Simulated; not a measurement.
How the lattice parameter c of β-phase Ge (model structure) (like a known high-pressure phase) moves with the method

The structure is of the β-tin type (I4₁/amd), with cell and atoms relaxed at zero pressure, not at the high pressure where this phase is stable. No measured value is used here.

| level (code) | value (Å) |
|---|---|
| LDA | 2.771 |
| PBE | 2.845 |
| PBEsol | [?] |
| PBE-D3(BJ) | 2.801 |
| r²SCAN | 2.819 |

Fill in the missing entries.


- PBEsol, value (Å): 2.794

The program's density-functional and Hartree–Fock values are scalar-relativistic unless marked +SOC, with PAW data made under PBE.

A model structure was made by putting elements into a prototype or built by hand; it is no filed structure, need not be a known phase, and can be a saddle point held by its symmetry.
